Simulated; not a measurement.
## Rock-salt SrTe: elastic constant C11 by level of theory

No measured value is used here.

```csv
level (code),value (GPa),cell (Å³/atom)
LDA,…,34.74
PBE,75.0,37.91
PBEsol,…,36.05
r²SCAN,82.3,37.70
HSE06,80.0,37.51
PBE0,80.5,37.50
```

Complete the blanks.


- LDA, value (GPa): 96.5
- PBEsol, value (GPa): 86.2

Each level is taken at its own relaxed cell. Cutoffs and k meshes differ between the levels. The program's density-functional and Hartree–Fock values are scalar-relativistic unless marked +SOC, with PAW data made under PBE.
